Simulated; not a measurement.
The molecule Cu₂, closed-shell singlet (the spin of the measured ground state). No spin–orbit coupling. Cu is treated without relativity.

Constants: fifth-degree fit in 1/R to seven points, most abundant isotopes. In def2 and cc sets the state is the lowest found near the PBE0 minimum, followed along R. The singlet is held restricted.

Correlated levels freeze the inner cores; with def2 sets outer-core shells near the valence are correlated too. CBS: X⁻³ extrapolation of the correlation energy, Hartree–Fock from the larger set.

The values were computed with Gaussian orbitals. Values without a source in brackets are computed.

Task: What bond length and harmonic frequency does PBE/def2-TZVPP give, and what D_e (from each atom's lowest state at the same level)?

Result: r_e = 2.263 Å, ω_e = 255 cm⁻¹, D_e = 2.10 eV.

Task: What bond length and harmonic frequency does CCSD(T)/def2-TZVPP give, and what D_e (from each atom's lowest state at the same level)?

Result: r_e = 2.275 Å, ω_e = 249 cm⁻¹, D_e = 1.82 eV.

Task: What bond length and harmonic frequency does CCSD(T)/CBS(def2-TZVPP, def2-QZVPP) give?

Result: r_e = 2.232 Å, ω_e = 254 cm⁻¹.

Measured for the ground state: r_e 2.2197 Å, ω_e x_e 1.025 cm-1, B_e 0.10874 cm-1, α_e 0.000614 cm-1 [Huber and Herzberg (1979), NIST Chemistry WebBook]. ω_e 266.5 cm-1, D_0 2.029 ± 0.022 eV [compilation of Schultz, Zhao and Truhlar].
